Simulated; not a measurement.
A run for the program: U-B2PLYP/def2-TZVPP on CF, 2S+1 = 2, a spin state set in the input, which need not be the lowest, a point of a bond scan (R = 1.273 Å).

Input:
```yaml
crystal:
  periodic: [false, false, false]
  atoms:
    - {symbol: C, position_ang: [0.00000000, 0.00000000, 0.00000000]}
    - {symbol: F, position_ang: [0.00000000, 0.00000000, 1.27333300]}
basis:
  gaussian:
    orbitals: def2-TZVPP
    pivot_positions_ang: [[0.00000000, 0.00000000, 0.00000000], [0.00000000, 0.00000000, 1.27333300]]
hamiltonian:
  xc: {name: B2PLYP}
magnetization: {spin_polarized: true, initial_magnetization: 1}
correlation: {electrons: valence}
output: {orbitals: {seedname: ./end}}
```

The log:

```
WARN dft: RAYON_NUM_THREADS=1 ignored (pool sized by the plan → 1); use --threads N
Functional definition: B2PLYP
integrals: 0.02 GiB planned
437 factors; integrals over basis functions are off by at most 4.4e-4 eV
mean field: 0.15 GiB planned
mean field evaluation 1: about -3744.9946 eV, gradient 1.1e1 eV
mean field evaluation 2: about -3744.9949 eV, gradient 1.1e1 eV
mean field evaluation 4: about -3745.4115 eV, gradient 2.3e0 eV
mean field evaluation 8: about -3745.4376 eV, gradient 3.9e-2 eV
mean field evaluation 16: about -3745.4376 eV, gradient 3.5e-6 eV
mean field -3745.43760254 eV, -137.6422931446 hartree, gradient 3.5e-6 eV, S^2 0.756392; 0 other end points of the search recorded, 0 dependent functions left out
2 core orbitals not correlated
reference -3745.43769750 eV, -137.6422966344 hartree; 6, 5 occupied and 54, 55 virtual orbitals, 437 factors
second order -11.54319220 eV of doubles, -0.00000000 eV of singles
Total energy: -3748.55435940 eV, -137.7568318465 hartree
```

Self-consistency was reached.

Cost: very roughly 1.2 core-seconds.
